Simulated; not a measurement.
Results of r²SCAN+rVV10 (PAW) for antiferromagnetic (type II) rock-salt MnS.

Settings: plane-wave cutoff 560 eV, 10×10×10 k mesh, Fermi–Dirac smearing 0.01 eV, spin-polarised with opposed moments, scalar-relativistic PAW data made under PBE.

The cell's volume is varied about equilibrium.

Shape and atoms are relaxed at each volume.

```csv
V (Å³/atom),P (GPa),direct gap at Γ (eV),smallest gap on the k mesh (eV)
16.353,3.81,3.442,1.492
16.694,1.81,3.457,1.570
17.035,-0.01,3.470,1.645
17.375,-1.66,3.482,1.716
17.716,-3.15,3.493,1.782
```

The fundamental gap (1.65 eV at the equilibrium volume, with added k points) lies elsewhere than Γ–Γ.

Note: the bulk modulus comes from volumes at which shape and atoms were relaxed.

The program is a quantum-chemistry and plane-wave code.
